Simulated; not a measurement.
Cost and result for the atomization energy of C₃H₂S, SMILES `C=C=C=S` (6 atoms, 5 bonds).

Charge 0, multiplicity 1. The geometry is a stationary point of PBE0-D4/def2-TZVP. Program: an electronic-structure code. All runs use 2 threads of an Arm Neoverse V1 on a shared host. Times are those of one run each, without the atoms' runs, and a repeat can differ threefold. Electronic energies, without spin–orbit coupling; frozen cores. CCSD(T)/CBS adds CCSD(T) − MP2 in def2-TZVPP to the MP2 limit, and its time is that of the two runs behind it. T1 = 0.019; the RHF reference is unstable towards UHF. B3LYP takes the VWN-RPA correlation (the form of Gaussian; ORCA's B3LYP/G).

CCSD(T)/CBS is a level of theory with its own doubt, some kJ/mol a heavy atom from the limit and from the frozen cores, so smaller differences don't rank the functionals.

| level | functions | wall time |
| --- | --- | --- |
| LDA (SPW92)/def2-TZVPP | 163 | 1.2 s |
| CCSD(T)/def2-SVP | 70 | 1.5 s |
| PBE0-D4/def2-TZVPP | 163 | 1.9 s |
| BLYP-D4/def2-TZVPP | 163 | 1.9 s |
| BHLYP-D4/def2-TZVPP | 163 | 1.9 s |
| PBE-D4/def2-TZVPP (with forces) | 163 | 2.1 s |
| B3LYP-D4/def2-TZVPP (with forces) | 163 | 2.6 s |
| r2SCANh-D4/def2-TZVPP | 163 | 3.6 s |
| r2SCAN-D4/def2-TZVPP (with forces) | 163 | 4.5 s |
| B97M-V/def2-TZVPP | 163 | 5.5 s |
| MP2/def2-QZVPP | 301 | 12 s |
| CCSD(T)/def2-TZVPP | 163 | 24 s |
| CCSD(T)/CBS(def2) | – | 36 s |

Question: What atomization energy does each give, and how far from CCSD(T)/CBS? (Estimate.)

Answer: Computed: 
| level | atomization (kcal/mol) | difference from CCSD(T)/CBS | per bond |
| --- | --- | --- | --- |
| LDA (SPW92)/def2-TZVPP | 732.8 | 117.8 | 23.6 |
| CCSD(T)/def2-SVP | 586.8 | -28.2 | -5.6 |
| PBE0-D4/def2-TZVPP | 630.3 | 15.3 | 3.1 |
| BLYP-D4/def2-TZVPP | 632.2 | 17.2 | 3.4 |
| BHLYP-D4/def2-TZVPP | 590.3 | -24.7 | -4.9 |
| PBE-D4/def2-TZVPP (with forces) | 654.7 | 39.7 | 7.9 |
| B3LYP-D4/def2-TZVPP (with forces) | 623.1 | 8.1 | 1.6 |
| r2SCANh-D4/def2-TZVPP | 620.8 | 5.8 | 1.2 |
| r2SCAN-D4/def2-TZVPP (with forces) | 628.7 | 13.7 | 2.7 |
| B97M-V/def2-TZVPP | 628.9 | 13.9 | 2.8 |
| MP2/def2-QZVPP | 628.6 | 13.6 | 2.7 |
| CCSD(T)/def2-TZVPP | 597.7 | -17.3 | -3.5 |
| CCSD(T)/CBS(def2) | 615.0 | 0.0 | 0.0 |

From PBE to PBE0 (25 % exact exchange), in def2-TZVPP and without D4, the atomization energy moves by −23.9 kcal/mol: exact exchange takes away binding that semilocal exchange gives to molecules. At CCSD(T), def2-SVP lies −28.2 kcal/mol from the extrapolated value and def2-TZVPP −17.3 kcal/mol: correlation converges slowly with the basis, and small sets miss more of it in the bonded molecule than in its fragments. In def2-TZVPP, CCSD(T) changes the Hartree–Fock value by +174.5 kcal/mol (the triples alone add +18.0 kcal/mol) and MP2 changes it by +195.2 kcal/mol; breaking electron pairs costs correlation energy, which Hartree–Fock lacks.
